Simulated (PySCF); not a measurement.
Isomers of C7H7F, mass 110.053 u with the commonest isotopes. Level of theory: PBE0-D3(BJ)/def2-SVP geometry optimisation, gas phase (PySCF). One conformer each, none proved a minimum here; rigid rotors.

Task: Order these by radius of gyration √(Σ m r²/M), largest first.
A. `[F:1][CH2:2][c:3]1[cH:4][cH:5][cH:6][cH:7][cH:8]1` with F1–C2–C3–C4 180°
B. `FC1=C[C@@H]2C=C[C@H]1C2`
C. `CC=C=C=C=C(C)F`

Result: C (2.757 Å), A (2.013 Å), B (1.710 Å).

Task: Order these by rotational constant A, smallest first.
A. `CC=C=C=C=C(C)F`
B. `[F:1][CH2:2][c:3]1[cH:4][cH:5][cH:6][cH:7][cH:8]1` with F1–C2–C3–C4 180° (benzyl fluoride)
C. `[C@@H]12C[C@@H](C=C1)C=C2F`

Result: C (3903 MHz), B (4951 MHz), A (7349 MHz).

Task: Order these by rotational constant B, largest first.
A. `[F:1][CH2:2][c:3]1[cH:4][cH:5][cH:6][cH:7][cH:8]1` with F1–C2–C3–C4 180° (benzyl fluoride)
B. `CC=C=C=C=C(C)F`
C. `C1[C@H]2C=C(F)[C@@H](C=1)C2`

Result: C (2058 MHz), A (1463 MHz), B (643.6 MHz).

```json
{"SMILES": "FCc1ccccc1", "point group": "Cs", "Ia (u·Å²)": "102.07", "Ib (u·Å²)": "345.38", "Ic (u·Å²)": "444.24", "κ": "-0.83", "μa (D)": "0.86", "μb (D)": "1.22", "μc (D)": "0.00"}
{"SMILES": "FC1=C[C@@H]2C=C[C@H]1C2", "point group": "C1", "Ia (u·Å²)": "129.49", "Ib (u·Å²)": "245.55", "Ic (u·Å²)": "268.86", "κ": "-0.82", "μa (D)": "1.29", "μb (D)": "0.08", "μc (D)": "0.19"}
{"SMILES": "CC=C=C=C=C(C)F", "point group": "C1", "Ia (u·Å²)": "68.77", "Ib (u·Å²)": "785.27", "Ic (u·Å²)": "819.09", "κ": "-0.99", "μa (D)": "1.15", "μb (D)": "1.58", "μc (D)": "0.14"}
```

Time and hardware: 3 timed runs behind this (PBE0-D3(BJ)/def2-SVP geometry optimisation; inputs of 15 atoms) took 32 to 77 s of wall time each, on one thread of Arm Neoverse V1 or Arm Neoverse V2 (where recorded). Some hosts were shared with other jobs.
